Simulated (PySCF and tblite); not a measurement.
Values are calculated unless marked as measured or tabulated.
C4H8, numbered as in [CH2:1]=[CH:2][CH2:3][CH3:4]. Geometries PBE0-D3(BJ)/def2-SVP; weights from PBE0-D3(BJ)/def2-TZVP energies and GFN2-xTB thermal corrections, with symmetry numbers and mirror pairs. Conformers within 4 kcal/mol (GFN2-xTB free energy) were kept, 5 at most. GIAO shieldings: PBE0/pcSseg-1. Shifts are against TMS (¹H), TMS (¹³C) at the same level. Programs: PySCF with density fitting and tblite.

Torsions listed: C1–C2–C3–C4. Of a mirror pair one member is shown.

```
conformer  shape  point group  mirror pair  ΔE(DFT)  Δ(G−E) at 323.15 K  δ C4 (ppm)
        1     0°           Cs           no     0.00                0.00        10.6
        2  -120°           C1          yes     0.08               -0.18        16.5
```

Energies in kcal/mol; the thermal term leaves out symmetry numbers and mirror images.

**Question.** Work out the weights at 323.15 K and the ¹³C shift of C4 under fast exchange.

**Answer.** RT = 0.642 kcal/mol. Each conformer gets RT ln(σ/g), with σ the rotational symmetry number and g = 2 for a mirror pair: 1: σ = 1, g = 1, G = 0.00 + 0.00 + 0.00 = 0.00, 0.54 above the lowest, exp(−ΔG/RT) = 0.428; 2: σ = 1, g = 2, G = 0.08 − 0.18 − 0.45 = -0.54, 0.00 above the lowest, exp(−ΔG/RT) = 1.000. The sum is 1.428, so the weights are 30.0, 70.0 %. The averaged shift is 14.7 ppm. At 298.15 K it is 14.7 ppm. At 298.15 K the leading conformer alone gives 16.5 ppm and bare DFT energies give 13.4 ppm.

Cost: the calculation behind this (12 atoms in its input) took 19 s on one thread of Arm Neoverse V1. The host was shared with other jobs.
